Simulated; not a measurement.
A made-up structure of C₂HOS (charge -1), closed shell:

```
atom    x (Å)    y (Å)    z (Å)
  C1   1.1058   0.5779   0.6049
  C2   0.2068  -0.2296  -0.0125
  O3  -0.6538  -1.1486  -0.6578
  S4  -2.5197  -0.5171  -1.0806
  H5   1.8608   1.3174   1.1461
```

It is relaxed with PBE-D4/def2-SVPD and then PBE0-D4/def2-TZVPD. Atoms count as bonded within 1.22 times the sum of their covalent radii (H–H: 0.88 Å). The end point is not checked to be a true minimum.

Does its bonding change? (Judge from chemistry; the calculation decides.)

The calculation gives: No: no bond forms or breaks.

Where it ends: The first stage lowers the energy by 1.34 eV in 17 steps. It ends as C₂HOS ([CH][C][O][S]), total charge -1:
```xyz
5
angstrom
C 0.9874 0.5158 0.5399
C 0.1850 -0.2049 -0.0121
O -0.5831 -1.0249 -0.5893
S -2.2503 -0.4618 -0.9627
H 1.6610 1.1759 1.0241
```

Labels in which every atom is bracketed show which atoms are joined, not bond orders.

For scale, one of the runs: PBE0-D4/def2-TZVPD relaxation, 169 basis functions, launched by `dft run in.yaml --threads 2 --pin off --events-out ev --progress --plain --max-ram 4352MiB`. Hardware: 2 CPU threads of an Arm Neoverse V1, shared host. Wall time about 37 s.
